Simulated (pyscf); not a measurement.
Elementary routes open to HO–Si(OH)(OH)–O–CH(F)–F in the gas phase (singlet surface):
A. O=C(F)–F + HO–SiH(OH)–OH (C–H, O–Si broken; H–Si formed)
B. O=CH–F + HO–Si(OH)(OH)–F (C–F, O–Si broken; F–Si formed)

Structures and frequencies: ωB97X-D3(BJ)/def2-SVP in PySCF.

Rank the routes by free-energy barrier at 1200 K, lowest first, for ωB97M-D3(BJ)/def2-TZVP energies (ideal gas, 1 atm, RRHO with modes under 100 cm⁻¹ raised to 100, one conformer, R ln 2 for chiral ones without a mode under 150 cm⁻¹).

B (38.7 kcal/mol), A (71.4 kcal/mol)

Route B is the fastest of these, ahead of the next by 32.7 kcal/mol. The most stable products are those of B (ΔG = -55.3 kcal/mol), so kinetics and thermodynamics agree. At 298 K B is still the fastest. A: On the product side the descent ends in a complex (not fully relaxed), 6.1 kcal/mol under the separated species and 29.7 kcal/mol under the saddle at ωB97X-D3(BJ)/def2-TZVP. B: On the product side the descent ends in a complex (not fully relaxed), 5.3 kcal/mol under the separated species and 39.5 kcal/mol under the saddle at ωB97X-D3(BJ)/def2-TZVP. Only these routes are compared; each barrier is that of the saddle found, and lower ones may exist.
